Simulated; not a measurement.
Basis-set extrapolation for C$_{2}$H$_{3}$FN$_{2}$, SMILES `NC1=NC1F` (PBE0-D4/def2-TZVP geometry, frozen core, the Gaussian-basis code of the program). Multiplicity 1, RHF reference.

```json
{"": "HF", "def2-TZVPP": "-285.872243", "def2-QZVPP": "-285.884974"}
{"": "MP2 correlation", "def2-TZVPP": "-0.965037", "def2-QZVPP": "-1.038218"}
{"": "CCSD(T) correlation", "def2-TZVPP": "-1.018020", "def2-QZVPP": "not run"}
```

Energies in hartree. Use E(X) = E(∞) + A·exp(−7.88·√X) for Hartree–Fock and E(X) = E(∞) + B·X^(−2.97) for correlation, with X = 3 and 4, and add CCSD(T) minus MP2 of the smaller set to the MP2 limit.

Problem. What is the CCSD(T) energy at the basis-set limit?

Solution. HF limit: -285.884974 + (-0.012731) × 0.13774 = -285.88673. MP2 limit: -1.038218 + (-0.073181) × 0.74074 = -1.09243. Higher-order term: -1.018020 − (-0.965037) = -0.05298. Total: -287.03214 hartree, 372.5 kJ/mol below CCSD(T)/def2-TZVPP.

Wall times of runs on this molecule (8 atoms): PBE0-D4/def2-TZVPP single point, 2.9 s; PBE0-D4/def2-TZVP vibrational analysis, 1.8 min. They ran on 2 threads of Arm Neoverse V1. The hosts were shared with other jobs. The program was a development build.
